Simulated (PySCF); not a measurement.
C2H6S, charge -1, doublet, at the geometry of the source list (a state made from the parent by changing its charge; the spin is typed, not shown lowest) (in this run its highest filled SCF level lies above zero, so its values depend strongly on the basis, on diffuse functions most of all). Base run: CCSD/STO-3G (PySCF).

Input for PySCF:
```python
from pyscf import gto, scf, cc

mol = gto.Mole()
mol.atom = '''
    C     1.28920000    0.41960000    0.22650000
    S     0.02880000    0.52940000   -1.07260000
    C    -1.28860000   -0.40750000   -0.25100000
    H     1.53640000   -0.62310000    0.40600000
    H     2.16240000    0.95180000   -0.13410000
    H     0.91720000    0.88640000    1.13440000
    H    -0.94620000   -1.41970000   -0.05390000
    H    -2.13390000   -0.42670000   -0.92980000
    H    -1.56550000    0.08980000    0.67460000
'''
mol.basis = 'sto-3g'
mol.charge = -1
mol.spin = 1
mol.verbose = 4
mol.build()

mf = scf.UHF(mol)
mf.kernel()

mycc = cc.CCSD(mf)
mycc.kernel()
print('E(CCSD) = %.10f' % mycc.e_tot)
```

The base run was repeated with changes; each row names its change, and settings that it needs were set with it.

| change | ΔE vs base (kcal/mol) | MP2 correlation (Eh) | CC correlation without the perturbative part (Eh) | basis functions |
|---|---|---|---|---|
| base | 0.000 | -0.11959 | -0.16276 | 25 |
| frozen = 8 | 15.08 | -0.10181 | -0.13873 | 25 |
| frozen = 6 | 0.63 | -0.11844 | -0.16176 | 25 |
| cart = on | 0.000 | -0.11959 | -0.16276 | 25 |
| method = mp2 | 27.09 | -0.11959 | - | 25 |
| method = cisd | 7.34 | - | - | 25 |
| cc.iterative_damping = 0.8 | 0.000 | -0.11959 | -0.16276 | 25 |
| density fitting = JK and correlation | -0.227 | -0.11954 | -0.16271 | 25 |
| cc.conv_tol = 1e-9 | 0.000 | -0.11959 | -0.16276 | 25 |
| cc.diis_space = 3 | 0.000 | -0.11959 | -0.16276 | 25 |

Open shells are given as the SCF converged; they aren't shown to be the lowest states, and a large step between rows can be another state.
